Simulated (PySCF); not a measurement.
Isomers of C5H10S. Computed with PySCF 2.14.0, density-fitted response routines, TDDFT CAM-B3LYP/def2-SVPD, vertical, gas phase, core orbitals frozen in the response. Geometries: GFN2-xTB; one conformer of each isolated species. Triplets are in the Tamm–Dancoff approximation.

A. `SC1CCCC1`
B. `CCC[C@@H]1CS1`
C. `S1CC[C@H]1CC`
D. `C[C@@H]1CCCS1`

Lowest singlet levels (six at most, fewer where fewer were computed) with oscillator strengths:

1. 273 nm (f 0.000); 206 nm (f 0.037); 198 nm (f 0.007); 187 nm (f 0.033); 178 nm (f 0.054); 174 nm (f 0.001); T1 4.09 eV
2. 252 nm (f 0.000); 202 nm (f 0.025); 190 nm (f 0.041); 181 nm (f 0.033); 171 nm (f 0.008); 162 nm (f 0.036); T1 4.50 eV
3. 222 nm (f 0.006); 202 nm (f 0.031); 182 nm (f 0.010); 167 nm (f 0.012); 163 nm (f 0.029); 159 nm (f 0.070); T1 5.15 eV
4. 241 nm (f 0.000); 206 nm (f 0.033); 196 nm (f 0.004); 190 nm (f 0.027); 175 nm (f 0.011); 167 nm (f 0.007); T1 4.72 eV

Question: Which spectrum belongs to which structure?

Answer: 1 = C, 2 = B, 3 = A, 4 = D.
- A: S1 at 5.59 eV, HOMO→LUMO (39%), HOMO→LUMO+2 (36%), HOMO→LUMO+3 (9%); Löwdin shares by element: HOMO sulfur 74%, carbon 12% or more, hydrogen 6% or more; LUMO sulfur 27%, carbon 17% or more, hydrogen 8% or more (atoms not listed hold the other 48%); HOMO -8.05 and LUMO 1.06 eV; point group Cs.
- B: S1 at 4.91 eV, HOMO→LUMO (81%); Löwdin shares by element: HOMO sulfur 75%, carbon 17% or more; LUMO sulfur 54%, carbon 23% or more, hydrogen 6% or more (atoms not listed hold the other 17%); HOMO -7.84 and LUMO 1.07 eV.
- C: S1 at 4.54 eV, HOMO→LUMO (84%); Löwdin shares by element: HOMO sulfur 70%, carbon 18% or more; LUMO sulfur 56%, carbon 17% or more (atoms not listed hold the other 27%); HOMO -7.57 and LUMO 0.89 eV.
- D: S1 at 5.15 eV, HOMO→LUMO+1 (63%), HOMO→LUMO+4 (11%), HOMO→LUMO (9%); Löwdin shares by element: HOMO sulfur 69%, carbon 19% or more; LUMO carbon 30% or more, sulfur 21% (atoms not listed hold the other 49%); HOMO -7.48 and LUMO 1.31 eV.

Timing: 4 timed runs behind this (TDDFT CAM-B3LYP/def2-SVPD; inputs of 16 atoms) needed 29 to 86 s of wall time each, on one thread (processor not recorded).
